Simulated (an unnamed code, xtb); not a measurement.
## Ranking isomers of C2F4

3 gas-phase structures of C2F4, found in a search over its isomers (lower ones may exist). Each was relaxed with GFN2-xTB:

A. `F[C]C(F)(F)F`, a singlet
B. `F[C]C(F)(F)F`, a triplet
C. `FC(F)=C(F)F`, a singlet

**Question.** Estimate their order in r2SCAN-D4/def2-SVP energy at these geometries, lowest first.

**Answer.** Calculated order at r2SCAN-D4/def2-SVP: C (0.0), A (186.5), B (194.1) kJ/mol.

Energies above the lowest of each column, in kJ/mol; the last columns are at B3LYP/6-31G* geometries (a dash: not run or not comparable):

```csv
structure,GFN2-xTB,HF/STO-3G,r2SCAN-D4/def2-SVP,B3LYP/6-31G*,CCSD(T)/def2-SVP + ΔMP2/def2-TZVPP
C,0.0,0.0,0.0,0.0,0.0
A,244.3,166.6,186.5,170.2,159.2
B,–,113.7,194.1,219.9,225.8
```

Every level run on C puts it lowest or level with the lowest. The ΔMP2 step shifts differences by up to 17.9 kJ/mol, which makes them less sure. GFN2-xTB has no spin polarisation and isn't compared across spin states. Open shells are spin-unrestricted. ΔMP2 is the change of the MP2 energy from the smaller to the larger basis.

Programs: unnamed code, xtb 6.7.1 (Pople sets with spherical d functions).

Wall-clock times with 6 atoms in the input: unnamed code (18 runs), 0.6 s to 5 min each. They ran on one thread of AMD EPYC (Zen 3). The hosts were shared with other jobs. The unnamed code was a development build.
